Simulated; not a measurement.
Input file:

```yaml
crystal:
  periodic: [false, false, false]
  atoms:
    - {symbol: O, position_ang: [-1.078828, -0.029147, 0.000000]}
    - {symbol: H, position_ang: [-1.328138, 0.897428, 0.000000]}
    - {symbol: H, position_ang: [0.087172, -0.029147, 0.000000]}
    - {symbol: C, position_ang: [1.260172, -0.029147, 0.000000]}
    - {symbol: H, position_ang: [1.674640, -0.029147, 0.996161]}
    - {symbol: H, position_ang: [1.674640, -0.029147, -0.996161]}
basis:
  gaussian: {orbitals: cc-pVDZ}
magnetization: {spin_polarized: true, initial_magnetization: 2}
correlation: {method: bccd_t, electrons: outside_noble_gas}
output: {forces: true}
```

```sh
$ dft run in.yaml --threads 1 --pin off --events-out ev --progress --plain --max-ram 2393MiB
```

The program prints:

```
433 factors; integrals over basis functions are off by at most 1.4e-3 eV
mean field evaluation 1: about -3124.4623 eV, gradient 2.1e1 eV
mean field evaluation 2: about -3124.4979 eV, gradient 2.1e1 eV
mean field evaluation 4: about -3126.6725 eV, gradient 2.9e0 eV
mean field evaluation 8: about -3126.8014 eV, gradient 2.8e-1 eV
mean field evaluation 16: about -3126.8042 eV, gradient 1.3e-6 eV
mean field evaluation 32: about -3125.1576 eV, gradient 1.3e-3 eV
mean field evaluation 64: about -3125.1557 eV, gradient 3.0e-1 eV
mean field evaluation 96: about -3126.6973 eV, gradient 1.9e0 eV
mean field evaluation 128: about -3119.3249 eV, gradient 5.7e-1 eV
mean field -3126.80422530 eV, -114.9079358556 hartree, gradient 1.3e-6 eV, S^2 2.042743; 4 other end points of the search recorded, 0 dependent functions left out
determinant -3126.80422530 eV, -114.9079358556 hartree, with singles and doubles -3136.01142968 eV, -115.2462943759 hartree
determinant -3125.15762326 eV, -114.8474243467 hartree, with singles and doubles -3133.99534965 eV, -115.1722048011 hartree
2 core orbitals not correlated: weight in the atoms' cores, before any rotation towards them, 1.000 or more for the frozen orbitals, at most 0.000 for the correlated occupied ones
reference -3126.80422530 eV, -114.9079358556 hartree; 8, 6 occupied and 38, 40 virtual orbitals, 433 factors
second order -8.29919534 eV of doubles, -0.00000000 eV of singles
cycle   1  -9.19170205 eV  change    1.6e-2 eV  update   4.5e-3
cycle   2  -9.19454943 eV  change   -2.8e-3 eV  update   1.8e-3
cycle   3  -9.19367801 eV  change    8.7e-4 eV  update   1.1e-3
cycle   4  -9.19347926 eV  change    2.0e-4 eV  update   5.6e-4
cycle   5  -9.19381491 eV  change   -3.4e-4 eV  update   2.3e-4
cycle   6  -9.19378084 eV  change    3.4e-5 eV  update   9.9e-5
cycle   7  -9.19374464 eV  change    3.6e-5 eV  update   4.5e-5
cycle   8  -9.19374123 eV  change    3.4e-6 eV  update   2.0e-5
cycle   9  -9.19374115 eV  change    7.7e-8 eV  update   6.9e-6
cycle  10  -9.19374214 eV  change   -9.8e-7 eV  update   2.2e-6
cycle  11  -9.19374341 eV  change   -1.3e-6 eV  update   7.4e-7
perturbative correction -0.19754442 eV, -0.0072596235 hartree
the calculation of the forces begins
Total energy: -3136.19551313 eV, -115.2530593178 hartree
Atom 0 at    -1.078828    -0.029147     0.000000 Å, force    -1.331920    -1.102847    -0.000000 eV/Å
Atom 1 at    -1.328138     0.897428     0.000000 Å, force     0.226988     0.889519    -0.000000 eV/Å
Atom 2 at     0.087172    -0.029147     0.000000 Å, force    -1.273416     0.026168    -0.000000 eV/Å
Atom 3 at     1.260172    -0.029147     0.000000 Å, force     0.957115     0.274485    -0.000000 eV/Å
Atom 4 at     1.674640    -0.029147     0.996161 Å, force     0.710616    -0.043662     0.319637 eV/Å
Atom 5 at     1.674640    -0.029147    -0.996161 Å, force     0.710616    -0.043662    -0.319637 eV/Å
Dipole moment:     0.192198     0.304715     0.000000 e Å
```

Forces (eV/Å):
```
O   -1.332 -1.103  0.000
H    0.227  0.890  0.000
H   -1.273  0.026  0.000
C    0.957  0.274  0.000
H    0.711 -0.044  0.320
H    0.711 -0.044 -0.320
```

Ran on 1 thread of Intel Xeon Platinum 8488C, shared host: 8 s wall, 0.26 GiB peak host memory.
